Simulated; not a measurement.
Reaction: C2H4O2 (methyl formate, SMILES COC=O) → C2H3O2 (SMILES CO[C]=O, doublet) + H (doublet) (the C-H bond breaks)
Each species at its own B3LYP-D3(BJ)/def2-TZVP minimum, one conformer.

Wanted: bond dissociation energy (0 K, harmonic B3LYP-D3(BJ) zero-point energies), in kcal/mol. Radicals and triplets start from unrestricted determinants; spin-orbit coupling is neglected. CBS(X,Y): correlation extrapolated as X^-3, Hartree-Fock from the larger set. A bracket is a step between two methods taken in the basis named. The functionals are non-relativistic, so their misses hold any scalar relativity. Double hybrids freeze cores in their MP2 part. '+ core + X2C': CCSD(T) terms for core correlation (cc-pwCVTZ) and scalar relativity (cc-pVTZ-DK). For partners of very few electrons the exact lower level stands in for a higher one.

CCSD(T)/CBS(cc-pVTZ,cc-pVQZ) + [CCSDT(Q) - CCSD(T)]/cc-pVDZ + core + X2C gives 98.2 kcal/mol.

Problem. How far off this value is PBE/def2-TZVPD, in which direction, and which of these levels come nearer: r2SCAN/def2-TZVPD, PBE0/def2-TZVPD, wB97M-V/def2-TZVPD, B2PLYP/def2-TZVPD, CCSD(T)/CBS(cc-pVTZ,cc-pVQZ) + core + X2C?

Solution. PBE gives 92.5 kcal/mol, 5.7 kcal/mol below it. Differences of the others: r2SCAN/def2-TZVPD -5.1; PBE0/def2-TZVPD -4.2; wB97M-V/def2-TZVPD -0.5; B2PLYP/def2-TZVPD -3.3; CCSD(T)/CBS(cc-pVTZ,cc-pVQZ) + core + X2C 0.2 kcal/mol. Nearer than PBE: r2SCAN/def2-TZVPD, PBE0/def2-TZVPD, wB97M-V/def2-TZVPD, B2PLYP/def2-TZVPD, CCSD(T)/CBS(cc-pVTZ,cc-pVQZ) + core + X2C.
